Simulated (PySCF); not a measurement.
Start geometry of 3-methylfuran, `Cc1ccoc1` from GFN2-xTB (Å):
```
atom  x, y, z in Å
C1    -1.7484   -0.0992   -0.0316
C2    -0.2706    0.0718    0.0058
C3     0.7107   -0.9492   -0.1349
C4     1.9168   -0.3318   -0.0362
O5     1.7606    0.9877    0.1556
C6     0.4354    1.2238    0.1804
H7    -2.2422    0.8617    0.0880
H8    -2.0572   -0.5380   -0.9795
H9    -2.0736   -0.7640    0.7678
H10    0.5299   -1.9937   -0.2867
H11    2.9198   -0.7073   -0.0830
H12    0.1200    2.2375    0.3281
```

Task: What comes out of this run: PySCF 2.14.0, PBE0-D3(BJ)/def2-TZVP geometry optimisation, gas phase?

Result: 
```
atom  x, y, z in Å
C1    -1.718   -0.097    0.370
C2    -0.278    0.073    0.038
C3     0.713   -0.955   -0.083
C4     1.873   -0.334   -0.397
O5     1.688    1.000   -0.481
C6     0.380    1.231   -0.215
H7    -2.233    0.864    0.390
H8    -2.222   -0.733   -0.362
H9    -1.846   -0.565    1.350
H10    0.569   -2.016    0.048
H11    2.873   -0.687   -0.585
H12    0.064    2.261   -0.242
```

The energy falls by 0.33 kcal/mol over 12 energy and gradient evaluations, the largest force component goes from 0.0105 to 2.0e-04 Eh/bohr, and the atoms move by 0.016 Å rms after alignment. The bond that changes most is C2–C3 (substituted aromatic carbon to aromatic CH carbon), which lengthens by 0.010 Å. Bonds longer at the end by more than 0.005 Å: 6 of 12; shorter: 2. Rotational constants go from 9052, 3418, 2520 to 9015, 3406, 2510 MHz. The orientation of the end geometry is arbitrary; only internal coordinates are fixed.

The run used 222 basis functions and 83 SCF cycles in all.

Not checked by PBE0-D3(BJ)/def2-TZVP frequencies.

Time and hardware: the PBE0-D3(BJ)/def2-TZVP geometry optimisation behind this (12 atoms in its input) took 2.5 min (wall time) on one thread of Arm Neoverse V2, with a peak memory of 0.9 GiB. The host was shared with other jobs, which can slow a run.
